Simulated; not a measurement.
Input (PBE0/def2-QZVPP):
A basis named .json is the Basis Set Exchange file of that set.

Input:
```yaml
crystal:
  periodic: [false, false, false]
  atoms:
    - {symbol: C, position_ang: [0.13152232, 0.38672480, 0.01599482]}
    - {symbol: C, position_ang: [1.26715633, -0.26934746, -0.00652910]}
    - {symbol: F, position_ang: [-1.14692546, -0.29258346, -0.01565564]}
    - {symbol: H, position_ang: [-0.14655768, 1.44553984, 0.05762139]}
    - {symbol: H, position_ang: [2.07681501, 0.48344726, 0.02648506]}
basis:
  gaussian:
    orbitals: def2-QZVPP.json
hamiltonian:
  xc: {name: PBE0}
total_charge: -1
```

Output:

```
Functional definition: PBE0
integrals: 0.08 GiB planned
653 factors; their error is unknown
mean field: 0.93 GiB planned
mean field evaluation 1: about -4809.3059 eV, gradient 6.6e1 eV
mean field evaluation 2: about -4779.8345 eV, gradient 1.2e2 eV
mean field evaluation 4: about -4817.7993 eV, gradient 1.7e1 eV
mean field evaluation 8: about -4818.3753 eV, gradient 1.7e-1 eV
mean field evaluation 16: about -4818.3781 eV, gradient 2.2e-5 eV
mean field -4818.37808068 eV, -177.0721284511 hartree, gradient 2.2e-5 eV, S^2 0.000000; 0 other end points of the search recorded, 0 dependent functions left out
reference -4818.37810497 eV, -177.0721293436 hartree; 12, 12 occupied and 219, 219 virtual orbitals, 653 factors
Total energy: -4818.37810497 eV, -177.0721293436 hartree
```

It need not be the lowest isomer of its formula. Whether it binds its extra electron was not tested at this geometry.
